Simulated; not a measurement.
in.yaml

```yaml
crystal:
  periodic: [false, false, false]
  atoms:
    - {symbol: Ga, position_ang: [-0.006927, 0.031962, -0.078106]}
    - {symbol: H, position_ang: [-0.006927, -1.473363, -0.573884]}
    - {symbol: H, position_ang: [0.898451, -0.521612, 4.157993]}
    - {symbol: H, position_ang: [-0.412345, -0.215922, 1.818770]}
basis:
  gaussian: {orbitals: 6-31G}
magnetization: {spin_polarized: false, initial_magnetization: 2}
correlation: {method: fic_mrcisd_q, electrons: valence, active_space: {window: {electrons: 2, orbitals: 1}}}
```

```sh
$ dft run in.yaml --threads 1 --pin off --events-out ev --progress --plain --max-ram 2393MiB
```

(1) How does this run end?

Answers

(1) Stopped by an error. The input was made wrong on purpose (impossible active window), so the run isn't a sound calculation of what was asked.
```
352 factors; integrals over basis functions are off by at most 6.0e-4 eV
mean field evaluation 1: about -52367.2251 eV, gradient 8.2e0 eV
mean field evaluation 2: about -52367.2484 eV, gradient 8.2e0 eV
mean field evaluation 4: about -52368.1291 eV, gradient 1.7e0 eV
mean field evaluation 8: about -52368.1644 eV, gradient 1.5e-1 eV
mean field evaluation 16: about -52347.8635 eV, gradient 2.2e1 eV
mean field evaluation 32: about -52368.1637 eV, gradient 2.9e-1 eV
mean field -52368.16488490 eV, -1924.4945631031 hartree, gradient 2.2e-6 eV, S^2 2.000000; 3 other end points of the search recorded, 0 dependent functions left out
reference -52368.16488490 eV, -1924.4945631031 hartree; 18, 16 occupied and 17, 19 virtual orbitals, 352 factors
Error: 2 electrons in 1 orbitals form no window around the highest filled level of the reference
```

Timing: the run behind this (4 atoms in its input) lasted 0.54 s of wall time on one thread of Arm Neoverse V1. The host was shared, so the time is rough. The program was a development build.
